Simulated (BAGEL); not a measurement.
# HF/3-21G (density fitting with qzvpp-jkfit) run of CHF3S (trifluoromethanethiol)

Aim: the energy change on altering one bond length of CHF3S (trifluoromethanethiol) at HF/3-21G (density fitting with qzvpp-jkfit), from 2 runs. 

Program for the calculation: BAGEL 1.2.2.

2 further runs of the same task are left out: 2 set aside as unsound or not needed.

## 1. The system as given

CHF3S: 6 atoms, total charge 0, spin state singlet. As SMILES, `FC(F)(F)S`. Geometry: relaxed at PBE0-D4/def2-TZVP.

Bond lengths: F1–C2 1.331 Å, C2–F3 1.333 Å, C2–F4 1.333 Å, C2–S5 1.805 Å, S5–H6 1.343 Å. Angles: F1–C2–F3 108.2°, F1–C2–F4 108.2°, F1–C2–S5 108.0°, F3–C2–F4 106.9°, F3–C2–S5 112.7°, F4–C2–S5 112.7°, C2–S5–H6 93.2°.

## 2. The energy at HF/3-21G (density fitting with qzvpp-jkfit)

hf.json

```json
{ "bagel" : [

{
  "title" : "molecule",
  "basis" : "3-21g",
  "df_basis" : "qzvpp-jkfit",
  "angstrom" : true,
  "geometry" : [
    { "atom" : "F", "xyz" : [    0.555700,   -0.904600,    1.298300 ] },
    { "atom" : "C", "xyz" : [    0.126100,   -0.394900,    0.146500 ] },
    { "atom" : "F", "xyz" : [   -0.982300,   -1.045000,   -0.208500 ] },
    { "atom" : "F", "xyz" : [    1.041700,   -0.649700,   -0.788400 ] },
    { "atom" : "S", "xyz" : [   -0.150000,    1.372100,    0.387100 ] },
    { "atom" : "H", "xyz" : [   -0.549200,    1.558100,   -0.881200 ] }
  ]
},
{
  "title" : "hf"
},
{
  "title" : "print",
  "file" : "orbitals.molden",
  "orbitals" : true
}

]}
```

Run with:

```
BAGEL_NUM_THREADS=1 BAGEL hf.json > hf.out
```

The program printed:

```text
* using 1 threads per process

  ===============================================================
  ===============================================================

  *** Geometry ***

  { "atom" : "F", "xyz" : [      1.050121,     -1.709446,      2.453431 ] },
  { "atom" : "C", "xyz" : [      0.238294,     -0.746253,      0.276845 ] },
  { "atom" : "F", "xyz" : [     -1.856278,     -1.974764,     -0.394008 ] },
  { "atom" : "F", "xyz" : [      1.968528,     -1.227755,     -1.489860 ] },
  { "atom" : "S", "xyz" : [     -0.283459,      2.592893,      0.731513 ] },
  { "atom" : "H", "xyz" : [     -1.037838,      2.944382,     -1.665227 ] },

  Number of auxiliary basis functions:      452

  Since a DF basis is specified, we compute 2- and 3-index integrals:
    o Being stored without compression. Storage requirement is 0.009 GB

  Number of basis functions:       51
  Number of electrons      :       50

    * METHOD: MOLECULE                             0.12

  *** RHF ***

  === Nuclear Repulsion ===
   252.7108368531

      * DIIS with orbital gradients will be used.

  === RHF iteration (3-21g) ===
      0       -730.26283889          0.03285036           0.04
      1       -730.42043978          0.01983300           0.04
      2       -730.48455036          0.00129658           0.04
      3       -730.48550333          0.00024634           0.04
      4       -730.48554296          0.00007211           0.04
      5       -730.48554528          0.00001678           0.04
      6       -730.48554541          0.00000391           0.04
      7       -730.48554541          0.00000175           0.04
      8       -730.48554541          0.00000048           0.04
      9       -730.48554541          0.00000013           0.04
     10       -730.48554541          0.00000005           0.04
     11       -730.48554541          0.00000001           0.04
     12       -730.48554541          0.00000000           0.04
    * SCF iteration converged.

    * Permanent dipole moment:
           (    0.235021,    -0.549943,     0.445747) a.u.

    * METHOD: HF                                   0.64

    * METHOD: PRINT                                0.00

  ===============================================================
```

Wall time 0.93 s (1 thread of Arm Neoverse V2, shared host); peak memory 0.084 GiB.

## 3. The distorted shape

input.json

```json
{ "bagel" : [

{
  "title" : "molecule",
  "basis" : "3-21g",
  "df_basis" : "qzvpp-jkfit",
  "angstrom" : true,
  "geometry" : [
    { "atom" : "F", "xyz" : [    0.721971,   -0.807078,    1.351554 ] },
    { "atom" : "C", "xyz" : [    0.292371,   -0.297378,    0.199754 ] },
    { "atom" : "F", "xyz" : [   -0.982300,   -1.045000,   -0.208500 ] },
    { "atom" : "F", "xyz" : [    1.207971,   -0.552178,   -0.735146 ] },
    { "atom" : "S", "xyz" : [    0.016271,    1.469622,    0.440354 ] },
    { "atom" : "H", "xyz" : [   -0.382929,    1.655622,   -0.827946 ] }
  ]
},
{ "title" : "hf" },
{ "title" : "print", "file" : "orbitals.molden", "orbitals" : true }

]}
```

Run with:

```
BAGEL_NUM_THREADS=1 BAGEL input.json > input.out
```

The program printed:

```text
* using 1 threads per process

  ===============================================================
  ===============================================================

  *** Geometry ***

  { "atom" : "F", "xyz" : [      1.364327,     -1.525156,      2.554067 ] },
  { "atom" : "C", "xyz" : [      0.552501,     -0.561963,      0.377480 ] },
  { "atom" : "F", "xyz" : [     -1.856278,     -1.974764,     -0.394008 ] },
  { "atom" : "F", "xyz" : [      2.282734,     -1.043465,     -1.389225 ] },
  { "atom" : "S", "xyz" : [      0.030748,      2.777183,      0.832148 ] },
  { "atom" : "H", "xyz" : [     -0.723631,      3.128672,     -1.564591 ] },

  Number of auxiliary basis functions:      452

  Since a DF basis is specified, we compute 2- and 3-index integrals:
    o Being stored without compression. Storage requirement is 0.009 GB

  Number of basis functions:       51
  Number of electrons      :       50

    * METHOD: MOLECULE                             0.14

  *** RHF ***

  === Nuclear Repulsion ===
   245.3704452080

      * DIIS with orbital gradients will be used.

  === RHF iteration (3-21g) ===
      0       -730.20883119          0.03476723           0.04
      1       -730.37204447          0.02320289           0.04
      2       -730.46248637          0.00160085           0.04
      3       -730.46394501          0.00054624           0.04
      4       -730.46405475          0.00018288           0.04
      5       -730.46406936          0.00003514           0.04
      6       -730.46407022          0.00000890           0.04
      7       -730.46407028          0.00000309           0.04
      8       -730.46407029          0.00000100           0.04
      9       -730.46407029          0.00000033           0.04
     10       -730.46407029          0.00000015           0.03
     11       -730.46407029          0.00000006           0.03
     12       -730.46407029          0.00000002           0.03
     13       -730.46407029          0.00000001           0.03
    * SCF iteration converged.

    * Permanent dipole moment:
           (    0.014842,    -0.766369,     0.374946) a.u.

    * METHOD: HF                                   0.63

    * METHOD: PRINT                                0.00

  ===============================================================
```

It took 0.95 s on 1 thread of Arm Neoverse V2, shared host; peak memory 0.084 GiB.

## 4. Outcome

Level: HF/3-21G (density fitting with qzvpp-jkfit).

| quantity | value |
| --- | --- |
| first shape: total energy | -730.48555 Eh |
| first shape: dipole moment | 1.90 D |
| first shape: HOMO energy | -11.72 eV |
| first shape: LUMO energy | 3.87 eV |
| first shape: HOMO–LUMO gap | 15.60 eV |
| distorted shape: total energy | -730.46407 Eh |
| distorted shape: dipole moment | 2.17 D |
| distorted shape: HOMO energy | -11.92 eV |
| distorted shape: LUMO energy | 3.52 eV |
| distorted shape: HOMO–LUMO gap | 15.44 eV |
| energy change with the C2–F3 bond stretched from 1.333 to 1.533 Å | 0.584 eV |

In words: With the C2–F3 bond stretched from 1.333 to 1.533 Å the energy rises by 0.58 eV (56.4 kJ/mol). The first shape isn't relaxed at this level, so the change isn't measured from a minimum.
